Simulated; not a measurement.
Born–Oppenheimer molecular dynamics of BH$_{4}$NO (7 atoms, charge 0, multiplicity 1). It starts at the highest image of a converged band. Of that band: Neighbouring images differ by up to 2.2 eV, so the band resolves the path poorly. A vibrational analysis at the climbing image gives one clearly imaginary mode, 1004i cm⁻¹: a first-order saddle point.

Theory: RKS PBE0-D4/def2-SVP.

```json
{"ensemble": "NVE (velocity Verlet)", "time step": "0.5 fs", "steps asked": "200", "starting velocities drawn for": "300 K", "seed": "5662"}
```

First frame:

```xyz
7
Properties=species:S:1:pos:R:3
B -0.376 -0.425 0.434
H 0.950 -0.262 1.060
O 1.198 0.210 0.093
H 1.659 -0.511 -0.369
N -1.168 -0.093 -0.646
H -2.152 -0.330 -0.671
H -0.839 0.460 -1.434
```

**Question.** How far do the bonds stretch over the last three quarters of this one trajectory? (Pairs bonded in most of those frames.)

**Answer.** 
```tsv
bond	mean (Å)	spread (Å)	shortest	longest
B1–N5	1.377	0.011	1.36	1.40
H2–O3	0.971	0.039	0.91	1.03
O3–H4	0.970	0.016	0.93	1.00
N5–H6	1.017	0.015	0.99	1.04
N5–H7	1.022	0.021	0.98	1.05
```

Mean temperature of the second half: 438 K. The conserved energy stayed within 0.35 meV per atom of its start (net change 0.14 meV per atom), so the integration is sound. The kinetic energy rose, since the run started high on the potential surface and went downhill. It ends in pieces (BH2N + H2O), so much of that is their flight and rotation, not heat. A run of 0.1 ps of so small a system gives no equilibrium averages. The orbitals stay closed-shell, which can raise the energy where a bond breaks towards radicals; this wasn't checked here.

Run time: 4.4 min on 1 thread of Arm Neoverse V2, with other jobs on the host, peak memory 0.1 GiB.
